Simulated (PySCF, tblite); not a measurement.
**CH3F2NO, a complex of two parts: NMR shifts, interaction energy, infrared bands, spin-spin couplings and electronic excitations**

Wanted: the NMR shifts, interaction energy, infrared bands, spin-spin couplings and electronic excitations for `FF` with `NC=O`.

Computed with tblite 0.8.0 and PySCF 2.14.0; each step states its level. No surroundings beyond the atoms listed, unless a continuum is named. Atoms count from 0, parts from 1.

### 1 Starting point

8 atoms, charge 0, multiplicity 1; geometry: rigid parts in contact. Parts: 1 = atoms 0–1, `FF`, charge 0; 2 = atoms 2–7, `NC=O`, charge 0.

### 2 Bringing the parts together with GFN2-xTB

Job settings and geometry (Å):

```
{"job": {"kind": "dock", "xc": "GFN2-xTB", "basis": "xTB"}, "charge": 0, "multiplicity": 1, "parts": [{"atoms": "0-1", "charge": 0, "multiplicity": 1}, {"atoms": "2-7", "charge": 0, "multiplicity": 1}]}
F      0.701360    -0.003224    -0.014525
F     -0.701360     0.003224     0.014525
N     -0.845028    -2.602380    -2.679016
C      0.298965    -1.954119    -2.969380
O      1.056182    -1.500588    -2.154395
H     -1.101108    -2.722901    -1.711989
H     -1.455278    -2.965082    -3.388274
H      0.471104    -1.882403    -4.059845
```

Level: GFN2-xTB search for minima from random contacts, gas phase.

Started as:

```console
$ OMP_NUM_THREADS=1 python cluster_run.py task.json out
```

This one command runs all jobs of the session in turn.

What it wrote:

```text
step      E/eV     max force
  0    -543.24676    0.128
  1    -543.24710    0.126
  2    -543.25045    0.213
  3    -543.25265    0.354
  4    -543.25632    0.311
  5    -543.25980    0.168
  6    -543.26196    0.169
  7    -543.26426    0.159
  8    -543.26571    0.154
  9    -543.26666    0.082
 10    -543.26714    0.070
 11    -543.26766    0.082
 12    -543.26830    0.099
 13    -543.26867    0.080
 14    -543.26907    0.054
 15    -543.26924    0.051
 16    -543.26957    0.050
 17    -543.26979    0.047
 18    -543.27008    0.052
 19    -543.27021    0.038
 20    -543.27029    0.024
 21    -543.27037    0.029
 22    -543.27045    0.029
 23    -543.27055    0.039
 24    -543.27067    0.041
 25    -543.27081    0.042
 26    -543.27094    0.032
 27    -543.27100    0.016
 28    -543.27102    0.015

distinct minima (kcal/mol above the one taken): 0.00 0.30
by PBE0-D3(BJ)/def2-SVP single points: 0.00 0.81
binding energy -0.763 kcal/mol
```

Step by step:

```tsv
step	energy from step 0 (eV)	largest force (eV/Å)
0	0.0000	0.1276
1	-0.0003	0.1254
2	-0.0037	0.2128
3	-0.0059	0.3534
4	-0.0096	0.3105
5	-0.0130	0.1684
6	-0.0152	0.1688
7	-0.0175	0.1584
8	-0.0190	0.1544
9	-0.0199	0.0823
10	-0.0204	0.0696
11	-0.0209	0.0822
12	-0.0215	0.0985
13	-0.0219	0.0809
14	-0.0223	0.0540
15	-0.0225	0.0511
16	-0.0228	0.0492
17	-0.0230	0.0473
18	-0.0233	0.0517
19	-0.0235	0.0376
20	-0.0235	0.0241
21	-0.0236	0.0297
22	-0.0237	0.0292
23	-0.0238	0.0392
24	-0.0239	0.0405
25	-0.0240	0.0427
26	-0.0242	0.0322
27	-0.0242	0.0164
28	-0.0243	0.0151
```

Close pairs (by a distance rule), those that changed most:

```tsv
bond	before (Å)	after (Å)	change (Å)
F0–F1	1.403	1.400	-0.003
N2–C3	1.347	1.346	-0.000
C3–H7	1.106	1.106	-0.000
N2–H5	1.008	1.008	+0.000
C3–O4	1.201	1.202	+0.000
N2–H6	1.003	1.004	+0.000
```

Contacts between the parts in the structure taken on (a selection, picked against the atoms' radii; other short pairs can be missing):

```tsv
atoms	distance (Å)	kind (by distance and angle)	angle (°)
F1···O4	3.11	at van der Waals distance	–
```

Minima and a leading contact of each: 0.00 kcal/mol, F1···O4 3.11 Å (at van der Waals distance); 0.30 kcal/mol, F0···O4 3.39 Å (beyond van der Waals contact).

### 3 Optimising the geometry at PBE0-D3(BJ)/def2-SVPD

Job settings and geometry (Å):

```
{"job": {"xc": "PBE0", "basis": "def2-SVPD", "d3": "d3bj", "grid": 2, "kind": "geom", "shake": 0.01}, "charge": 0, "multiplicity": 1, "parts": [{"atoms": "0-1", "charge": 0, "multiplicity": 1}, {"atoms": "2-7", "charge": 0, "multiplicity": 1}]}
F      0.679583     0.245878     0.325610
F     -0.626623    -0.117589    -0.096388
N     -0.871141    -2.623683    -2.707563
C      0.332019    -1.998781    -3.027601
O      1.093954    -1.582737    -2.243259
H     -1.088797    -2.726188    -1.727148
H     -1.500070    -2.931075    -3.390358
H      0.451989    -1.921849    -4.124092
```

What it wrote:

```text
step   0  E = -368.76445223  max force = 0.069522
step   1  E = -368.76917898  max force = 0.029004
step   2  E = -368.76069727  max force = 0.063471
step   3  E = -368.76871695  max force = 0.029878
step   4  E = -368.77013653  max force = 0.008016
step   5  E = -368.77020272  max force = 0.003709
step   6  E = -368.77012002  max force = 0.006153
step   7  E = -368.77027064  max force = 0.000379
step   8  E = -368.77028592  max force = 0.000306
step   9  E = -368.77031277  max force = 0.000523
step  10  E = -368.77034657  max force = 0.000337
step  11  E = -368.77038629  max force = 0.000147
step  12  E = -368.77043043  max force = 0.000212
step  13  E = -368.77048226  max force = 0.000215
step  14  E = -368.77052207  max force = 0.000301
step  15  E = -368.77053073  max force = 0.000282
optimisation converged
```

It took 76 s on 1 thread of Arm Neoverse V2, shared host; peak memory 0.58 GiB.

Along the way: (the energy doesn't fall at every step)

```tsv
step	energy from step 0 (eV)	largest force component (eV/Å)
0	0.0000	3.5750
1	-0.1286	1.4914
2	0.1022	3.2638
3	-0.1160	1.5364
4	-0.1547	0.4122
5	-0.1565	0.1907
6	-0.1542	0.3164
7	-0.1583	0.0195
8	-0.1587	0.0157
9	-0.1595	0.0269
10	-0.1604	0.0173
11	-0.1615	0.0076
12	-0.1627	0.0109
13	-0.1641	0.0111
14	-0.1652	0.0155
15	-0.1654	0.0145
```

Distances of close pairs at the start and the end, largest changes first:

```tsv
bond	before (Å)	after (Å)	change (Å)
F0–F1	1.420	1.378	-0.042
N2–C3	1.393	1.353	-0.040
C3–O4	1.170	1.210	+0.040
N2–H6	0.978	1.008	+0.030
C3–H7	1.106	1.115	+0.009
N2–H5	1.010	1.011	+0.001
```

The next job starts from the end point, and lists it.

```tsv
at the end point	value
point group (found at 0.08 Å tolerance)	C1
rotational constants (GHz, main isotopes)	7.996, 1.879, 1.579
dipole moment (D)	3.94
```

Contacts at the end point (a selection, picked against the atoms' radii; other short pairs can be missing):

```tsv
atoms	distance (Å)	kind (by distance and angle)	angle (°)
F1···H5	2.81	at van der Waals distance	–
```

Against the parts relaxed at this level the binding energy is -0.99 kcal/mol, without counterpoise.

### 4 Shielding tensors: PBE0/pcSseg-2

Job settings and geometry (Å):

```
{"job": {"kind": "nmr", "xc": "PBE0", "basis": "pcSseg-2"}, "charge": 0, "multiplicity": 1, "parts": [{"atoms": "0-1", "charge": 0, "multiplicity": 1}, {"atoms": "2-7", "charge": 0, "multiplicity": 1}]}
F      0.545695     0.010390     0.400986
F     -0.685427    -0.000886    -0.217814
N     -0.752120    -2.439071    -2.535686
C      0.392163    -2.042485    -3.139288
O      1.405534    -1.726983    -2.559237
H     -0.792398    -2.484644    -1.526825
H     -1.565665    -2.700038    -3.070126
H      0.308565    -2.034674    -4.250702
```

Level: GIAO PBE0/pcSseg-2 NMR shielding, non-relativistic, gas phase.

What it wrote:

```text
coarse grid: 7272 points
cycle   1  E = -369.0497059170  dE =  5.558e-01  |g| = 8.590e-01  |ddm| = 1.853e+00
cycle   2  E = -366.1199296124  dE =  2.930e+00  |g| = 2.866e+00  |ddm| = 2.421e+00
cycle   3  E = -369.1283333338  dE = -3.008e+00  |g| = 6.017e-01  |ddm| = 2.342e+00
cycle   4  E = -369.1740928298  dE = -4.576e-02  |g| = 2.837e-01  |ddm| = 2.613e-01
cycle   5  E = -369.1882012558  dE = -1.411e-02  |g| = 1.080e-01  |ddm| = 1.322e-01
cycle   6  E = -369.1900016902  dE = -1.800e-03  |g| = 6.219e-02  |ddm| = 8.258e-02
cycle   7  E = -369.1905339961  dE = -5.323e-04  |g| = 1.849e-02  |ddm| = 2.533e-02
cycle   8  E = -369.1905830206  dE = -4.902e-05  |g| = 5.211e-03  |ddm| = 8.418e-03
cycle   9  E = -369.1905886356  dE = -5.615e-06  |g| = 9.850e-04  |ddm| = 4.090e-03
final grid: 72736 points
cycle  10  E = -369.1849339992  dE = -3.323e-05  |g| = 1.069e-02  |ddm| = 1.988e-02
cycle  11  E = -369.1848685032  dE =  6.550e-05  |g| = 2.146e-02  |ddm| = 1.488e-02
cycle  12  E = -369.1849549601  dE = -8.646e-05  |g| = 1.551e-03  |ddm| = 1.124e-02
cycle  13  E = -369.1849554111  dE = -4.509e-07  |g| = 2.422e-04  |ddm| = 1.081e-03
cycle  14  E = -369.1849554167  dE = -5.636e-09  |g| = 1.913e-04  |ddm| = 1.695e-04
cycle  15  E = -369.1849554223  dE = -5.556e-09  |g| = 5.484e-05  |ddm| = 7.995e-05
cycle  16  E = -369.1849554227  dE = -4.653e-10  |g| = 1.539e-05  |ddm| = 2.538e-05
converged SCF energy = -369.1849554227

GIAO shielding tensors (ppm)
atom      isotropic    diamagn.    paramagn.     s11        s22        s33       span
  0 F     -173.946     465.974    -639.920   -509.950   -499.263    487.375    997.325
  1 F     -119.870     467.409    -587.279   -425.313   -417.458    483.161    908.474
  2 N      145.839     321.845    -176.006     42.947    159.293    235.279    192.332
  3 C       19.093     242.756    -223.662    -82.627     45.058     94.849    177.476
  4 O      -96.158     404.966    -501.124   -389.353   -216.394    317.274    706.626
  5 H       26.501      34.273      -7.772     22.134     24.344     33.026     10.893
  6 H       26.631      29.544      -2.913     23.537     24.416     31.941      8.404
  7 H       22.979      23.228      -0.249     19.856     23.247     25.833      5.976

== part 1 alone, relaxed ==
coarse grid: 2176 points
cycle   1  E = -199.4013525021  dE =  8.866e-02  |g| = 2.854e-01  |ddm| = 9.066e-01
cycle   2  E = -199.4078963519  dE = -6.544e-03  |g| = 1.469e-01  |ddm| = 1.222e-01
cycle   3  E = -199.4102561906  dE = -2.360e-03  |g| = 2.091e-02  |ddm| = 4.582e-02
cycle   4  E = -199.4103060971  dE = -4.991e-05  |g| = 7.814e-03  |ddm| = 1.026e-02
cycle   5  E = -199.4103137401  dE = -7.643e-06  |g| = 1.737e-04  |ddm| = 3.033e-03
final grid: 23208 points
cycle   6  E = -199.4062517057  dE = -1.154e-05  |g| = 9.744e-04  |ddm| = 5.976e-03
cycle   7  E = -199.4062517500  dE = -4.425e-08  |g| = 6.086e-04  |ddm| = 5.272e-04
cycle   8  E = -199.4062517951  dE = -4.507e-08  |g| = 1.167e-04  |ddm| = 2.689e-04
cycle   9  E = -199.4062517968  dE = -1.772e-09  |g| = 1.749e-05  |ddm| = 4.696e-05
cycle  10  E = -199.4062517969  dE = -3.308e-11  |g| = 1.108e-06  |ddm| = 4.741e-06
converged SCF energy = -199.4062517969

GIAO shielding tensors (ppm)
atom      isotropic    diamagn.    paramagn.     s11        s22        s33       span
  0 F     -143.885     463.745    -607.630   -460.186   -460.186    488.718    948.904
  1 F     -143.884     463.745    -607.629   -460.186   -460.185    488.718    948.904

== part 2 alone, relaxed ==
coarse grid: 5096 points
cycle   1  E = -169.6482857547  dE =  4.636e-01  |g| = 8.104e-01  |ddm| = 1.606e+00
cycle   2  E = -169.0295447814  dE =  6.187e-01  |g| = 1.899e+00  |ddm| = 2.470e+00
cycle   3  E = -169.7746048964  dE = -7.451e-01  |g| = 1.621e-01  |ddm| = 2.101e+00
cycle   4  E = -169.7780265793  dE = -3.422e-03  |g| = 1.058e-01  |ddm| = 1.245e-01
cycle   5  E = -169.7801902512  dE = -2.164e-03  |g| = 1.200e-02  |ddm| = 4.971e-02
cycle   6  E = -169.7802179221  dE = -2.767e-05  |g| = 4.691e-03  |ddm| = 8.550e-03
cycle   7  E = -169.7802228376  dE = -4.916e-06  |g| = 1.068e-03  |ddm| = 4.209e-03
final grid: 49528 points
cycle   8  E = -169.7783205944  dE = -2.112e-05  |g| = 1.067e-02  |ddm| = 1.931e-02
cycle   9  E = -169.7782548701  dE =  6.572e-05  |g| = 2.155e-02  |ddm| = 1.484e-02
cycle  10  E = -169.7783414865  dE = -8.662e-05  |g| = 1.430e-03  |ddm| = 1.124e-02
cycle  11  E = -169.7783418992  dE = -4.128e-07  |g| = 1.554e-04  |ddm| = 1.074e-03
cycle  12  E = -169.7783419026  dE = -3.355e-09  |g| = 1.082e-04  |ddm| = 1.280e-04
cycle  13  E = -169.7783419049  dE = -2.350e-09  |g| = 1.965e-05  |ddm| = 5.636e-05
cycle  14  E = -169.7783419050  dE = -8.095e-11  |g| = 2.824e-06  |ddm| = 1.605e-05
converged SCF energy = -169.7783419050

GIAO shielding tensors (ppm)
atom      isotropic    diamagn.    paramagn.     s11        s22        s33       span
  0 N      146.525     320.179    -173.654     43.570    158.913    237.092    193.522
  1 C       19.198     246.478    -227.279    -82.801     45.341     95.055    177.856
  2 O      -95.748     394.528    -490.276   -387.874   -215.856    316.486    704.360
  3 H       26.631      30.963      -4.333     22.739     23.805     33.348     10.609
  4 H       26.636      31.331      -4.695     23.621     24.351     31.937      8.315
  5 H       23.016      28.575      -5.559     19.929     23.464     25.655      5.726
```

Run time: 22 s. Hardware: 1 thread of Arm Neoverse V2, shared host; peak memory 0.78 GiB.

No reference compound was run at this level, so shieldings alone are listed.

```tsv
atoms	environment	σ (ppm)
C3	carbon bonded to N, O, H	19.1
H7	hydrogen on a carbon bonded to N, O	22.98
H5	hydrogen on a nitrogen bonded to C	26.50
H6	hydrogen on a nitrogen bonded to C	26.63
F0	fluorine bonded to F	-173.9
F1	fluorine bonded to F	-119.9
N2	nitrogen bonded to C, 2 H	145.8
O4	oxygen bonded to C	-96.2
```

Charges from the same density, by scheme (e):

```tsv
atoms	Mulliken	IAO	Hirshfeld	ESP fit
F0	0.01	0.01	0.01	0.02
F1	-0.01	-0.01	0.01	-0.02
N2	-0.30	-0.53	-0.18	-0.81
C3	0.37	0.33	0.13	0.53
O4	-0.43	-0.49	-0.30	-0.52
```

Mayer bond orders: F0–F1 0.91, N2–C3 1.22, C3–O4 1.95.

Against the parts alone, each relaxed by itself:

```tsv
atom	σ alone (ppm)	σ in the cluster	shift on binding (ppm)
F0	-143.88	-173.95	+30.06
F1	-143.88	-119.87	-24.01
N2	146.53	145.84	+0.69
O4	-95.75	-96.16	+0.41
C3	19.20	19.09	+0.10
H5	26.63	26.50	+0.13
H7	23.02	22.98	+0.04
H6	26.64	26.63	+0.00
```

### 5 Counterpoise and decomposition: wB97M-D3(BJ)/def2-TZVPD

Job settings and geometry (Å):

```
{"job": {"kind": "inter", "xc": "wB97M-D3(BJ)", "basis": "def2-TZVPD", "pairs": false}, "charge": 0, "multiplicity": 1, "parts": [{"atoms": "0-1", "charge": 0, "multiplicity": 1}, {"atoms": "2-7", "charge": 0, "multiplicity": 1}]}
F      0.545695     0.010390     0.400986
F     -0.685427    -0.000886    -0.217814
N     -0.752120    -2.439071    -2.535686
C      0.392163    -2.042485    -3.139288
O      1.405534    -1.726983    -2.559237
H     -0.792398    -2.484644    -1.526825
H     -1.565665    -2.700038    -3.070126
H      0.308565    -2.034674    -4.250702
```

Method: wB97M-D3(BJ)/def2-TZVPD interaction energy, counterpoise and uncorrected, gas phase.

What it wrote:

```text
part 1, own basis, geometry of the cluster
coarse grid: 10600 points
cycle   1  E = -199.6112977302  dE =  1.206e-02  |g| = 3.458e-01  |ddm| = 1.052e+00
cycle   2  E = -199.6264069459  dE = -1.511e-02  |g| = 1.647e-01  |ddm| = 1.842e-01
cycle   3  E = -199.6293654459  dE = -2.959e-03  |g| = 2.218e-02  |ddm| = 5.436e-02
cycle   4  E = -199.6294270374  dE = -6.159e-05  |g| = 8.600e-03  |ddm| = 1.161e-02
cycle   5  E = -199.6294378892  dE = -1.085e-05  |g| = 7.501e-04  |ddm| = 4.105e-03
cycle   6  E = -199.6294380275  dE = -1.383e-07  |g| = 3.049e-05  |ddm| = 6.348e-04
final grid: 23208 points
cycle   7  E = -199.6294191084  dE = -4.602e-09  |g| = 2.582e-05  |ddm| = 2.482e-04
cycle   8  E = -199.6294191085  dE = -1.210e-10  |g| = 1.229e-05  |ddm| = 3.223e-05
converged SCF energy = -199.6294191085

part 2, own basis, geometry of the cluster
coarse grid: 22896 points
cycle   1  E = -169.8596031549  dE =  5.079e-01  |g| = 8.375e-01  |ddm| = 1.742e+00
cycle   2  E = -169.7075693530  dE =  1.520e-01  |g| = 1.298e+00  |ddm| = 1.263e+00
cycle   3  E = -170.0046288851  dE = -2.971e-01  |g| = 6.799e-02  |ddm| = 8.025e-01
cycle   4  E = -170.0053553245  dE = -7.264e-04  |g| = 4.347e-02  |ddm| = 6.236e-02
cycle   5  E = -170.0057433414  dE = -3.880e-04  |g| = 7.250e-03  |ddm| = 2.931e-02
cycle   6  E = -170.0057708222  dE = -2.748e-05  |g| = 2.251e-03  |ddm| = 1.432e-02
cycle   7  E = -170.0057750641  dE = -4.242e-06  |g| = 5.978e-04  |ddm| = 6.963e-03
final grid: 49528 points
cycle   8  E = -170.0057752835  dE = -2.051e-07  |g| = 3.725e-04  |ddm| = 2.679e-03
cycle   9  E = -170.0057753113  dE = -2.773e-08  |g| = 4.669e-04  |ddm| = 6.321e-04
cycle  10  E = -170.0057753494  dE = -3.814e-08  |g| = 7.447e-05  |ddm| = 2.377e-04
cycle  11  E = -170.0057753546  dE = -5.230e-09  |g| = 5.047e-05  |ddm| = 1.742e-04
cycle  12  E = -170.0057753559  dE = -1.240e-09  |g| = 2.266e-06  |ddm| = 1.160e-04
cycle  13  E = -170.0057753559  dE = -1.791e-12  |g| = 6.109e-07  |ddm| = 9.291e-06
converged SCF energy = -170.0057753559

part 1, own basis, relaxed alone
coarse grid: 10600 points
cycle   1  E = -199.6113025262  dE =  1.195e-02  |g| = 3.458e-01  |ddm| = 1.052e+00
cycle   2  E = -199.6264090471  dE = -1.511e-02  |g| = 1.647e-01  |ddm| = 1.842e-01
cycle   3  E = -199.6293671796  dE = -2.958e-03  |g| = 2.217e-02  |ddm| = 5.435e-02
cycle   4  E = -199.6294287606  dE = -6.158e-05  |g| = 8.600e-03  |ddm| = 1.161e-02
cycle   5  E = -199.6294396105  dE = -1.085e-05  |g| = 7.501e-04  |ddm| = 4.105e-03
cycle   6  E = -199.6294397488  dE = -1.383e-07  |g| = 3.049e-05  |ddm| = 6.348e-04
final grid: 23208 points
cycle   7  E = -199.6294276356  dE = -2.235e-09  |g| = 2.073e-05  |ddm| = 1.238e-04
cycle   8  E = -199.6294276357  dE = -7.427e-11  |g| = 1.075e-05  |ddm| = 1.701e-05
converged SCF energy = -199.6294276357

part 2, own basis, relaxed alone
coarse grid: 22896 points
cycle   1  E = -169.8597002285  dE =  5.082e-01  |g| = 8.373e-01  |ddm| = 1.742e+00
cycle   2  E = -169.7077562261  dE =  1.519e-01  |g| = 1.298e+00  |ddm| = 1.263e+00
cycle   3  E = -170.0046518246  dE = -2.969e-01  |g| = 6.798e-02  |ddm| = 8.030e-01
cycle   4  E = -170.0053781537  dE = -7.263e-04  |g| = 4.344e-02  |ddm| = 6.235e-02
cycle   5  E = -170.0057657792  dE = -3.876e-04  |g| = 7.247e-03  |ddm| = 2.930e-02
cycle   6  E = -170.0057932308  dE = -2.745e-05  |g| = 2.249e-03  |ddm| = 1.432e-02
cycle   7  E = -170.0057974656  dE = -4.235e-06  |g| = 5.980e-04  |ddm| = 6.962e-03
final grid: 49528 points
cycle   8  E = -170.0057774260  dE = -2.064e-07  |g| = 3.662e-04  |ddm| = 2.305e-03
cycle   9  E = -170.0057774553  dE = -2.929e-08  |g| = 4.531e-04  |ddm| = 6.115e-04
cycle  10  E = -170.0057774915  dE = -3.621e-08  |g| = 7.509e-05  |ddm| = 2.313e-04
cycle  11  E = -170.0057774967  dE = -5.244e-09  |g| = 5.124e-05  |ddm| = 1.742e-04
cycle  12  E = -170.0057774980  dE = -1.278e-09  |g| = 2.252e-06  |ddm| = 1.187e-04
cycle  13  E = -170.0057774980  dE = -3.581e-12  |g| = 5.961e-07  |ddm| = 6.589e-06
converged SCF energy = -170.0057774980

cluster
final grid: 72736 points
cycle   1  E = -369.6352046339  dE = -2.833e-04  |g| = 1.263e-02  |ddm| = 2.378e-01
cycle   2  E = -369.6351939650  dE =  1.067e-05  |g| = 1.777e-02  |ddm| = 3.578e-02
cycle   3  E = -369.6352375070  dE = -4.354e-05  |g| = 1.441e-03  |ddm| = 6.702e-03
cycle   4  E = -369.6352382605  dE = -7.536e-07  |g| = 5.164e-04  |ddm| = 4.097e-03
cycle   5  E = -369.6352383730  dE = -1.125e-07  |g| = 1.861e-04  |ddm| = 1.286e-03
cycle   6  E = -369.6352383845  dE = -1.145e-08  |g| = 4.979e-05  |ddm| = 2.355e-04
cycle   7  E = -369.6352383856  dE = -1.128e-09  |g| = 2.914e-05  |ddm| = 1.115e-04
cycle   8  E = -369.6352383859  dE = -2.854e-10  |g| = 8.994e-06  |ddm| = 5.030e-05
converged SCF energy = -369.6352383859

part 1 in the basis of the cluster
final grid: 72736 points
cycle   1  E = -199.6294564894  dE = -3.727e-05  |g| = 9.281e-04  |ddm| = 1.303e-01
cycle   2  E = -199.6294568062  dE = -3.168e-07  |g| = 1.092e-04  |ddm| = 1.317e-02
cycle   3  E = -199.6294568120  dE = -5.739e-09  |g| = 1.028e-05  |ddm| = 1.700e-03
cycle   4  E = -199.6294568120  dE = -1.887e-11  |g| = 1.190e-05  |ddm| = 6.340e-05
converged SCF energy = -199.6294568120

part 2 in the basis of the cluster
final grid: 72736 points
cycle   1  E = -170.0058216445  dE = -4.650e-05  |g| = 1.357e-03  |ddm| = 1.886e-01
cycle   2  E = -170.0058233149  dE = -1.670e-06  |g| = 2.983e-04  |ddm| = 3.002e-02
cycle   3  E = -170.0058234114  dE = -9.652e-08  |g| = 1.125e-04  |ddm| = 6.681e-03
cycle   4  E = -170.0058234143  dE = -2.837e-09  |g| = 3.105e-05  |ddm| = 2.144e-04
cycle   5  E = -170.0058234147  dE = -4.090e-10  |g| = 1.751e-05  |ddm| = 1.895e-04
converged SCF energy = -170.0058234147

Interaction energy (kcal/mol)
  counterpoise       -0.429
  uncorrected        -0.483
  dispersion part    -0.455
  deformation         0.007
  binding            -0.422

Decomposition of the uncorrected value (kcal/mol)
  electrostatic      -0.316
  Pauli               0.487
  orbital            -0.199
  dispersion         -0.455

Charge of each part in the cluster: 0.001 -0.001
```

Run time: 37 s. Hardware: 1 thread of Arm Neoverse V2, shared host; peak memory 0.67 GiB.

Contacts at this geometry (a selection, picked against the atoms' radii; other short pairs can be missing):

```tsv
atoms	distance (Å)	kind (by distance and angle)	angle (°)
F1···H5	2.81	at van der Waals distance	–
```

The decomposition goes in steps from the parts' own densities: electrostatics between them unchanged, then the rise on making their orbitals orthogonal (called Pauli here; it holds the exchange-correlation between the parts too, so it can be small or negative at long range), then orbital relaxation, then the dispersion term. Charges of the parts share the cluster's density out in proportion to the parts' own densities.

The SCF energies in the log hold no dispersion term; the tabulated energies do.

The parts:

```tsv
part	SMILES	deformation (kcal/mol)	HOMO alone (eV)	charge in the cluster (e)
1	FF	0.01	-14.36	0.001
2	NC=O	0.00	-10.19	-0.001
```

(Part 1 of 3 ends here.)
